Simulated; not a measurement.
## Hydrogen abstraction

Start structure (NH4O, doublet), relaxed at PBE0-D4/def2-TZVP:

```xyz
6
angstrom
H 0.2911 -0.7660 0.0041
O 0.6022 -1.6839 0.0355
N -0.5489 1.0328 0.0776
H 1.4391 -1.6826 -0.4316
H -0.3448 1.9768 -0.2634
H -1.4386 1.1230 0.5776
```

The step: H₂O + NH₂ → NH₃ + OH; bonds formed: H1–N3; bonds broken: H1–O2. Computed with an electronic-structure code (basis: def2-TZVPP and def2-QZVPP); correlated methods freeze the cores; orbitals are unrestricted. Extrapolation: Hartree–Fock as exp(−7.88 √X), correlation as X^−2.97. Energies below are by CCSD(T) at an estimated basis limit (MP2 extrapolated from triple and quadruple zeta, plus CCSD(T) − MP2 in triple zeta).

Problem. What are the electronic barrier and the energy of the step, from the start structure to the end structure? (To be estimated.)

Solution. Computed: Barrier 0.863 eV; step energy 0.653 eV (uphill); reverse barrier, their difference, 0.210 eV. Barrier and step energy count from the start structure, the reverse barrier from the end structure.

The saddle point: One imaginary mode of 1100i cm⁻¹.
```csv
pair,start (Å),saddle (Å),end (Å)
H1–N3,1.99,1.14,1.01
H1–O2,0.97,1.28,2.18
```

Zero-point energy (harmonic, PBE0-D4): ZPE is 1.189 eV at the start and 1.144 eV at the saddle, so the barrier goes from 0.863 to 0.818 eV.

The T1 diagnostic stays at or below 0.040. ⟨S²⟩ of the unrestricted Hartree–Fock references: 0.76 to 0.79 (a pure state has 0.75). The start structure is not quite a true minimum (one mode of 41i cm⁻¹).

For scale, one of the runs: CCSD(T)/def2-TZVPP, 118 basis functions, launched by `dft run in.yaml --threads 2 --pin off --events-out ev --progress --plain --max-ram 4352MiB`. The run took 20 s on 2 CPU threads of an Arm Neoverse V2 (shared host), with 1.1 GiB of host memory at its peak.
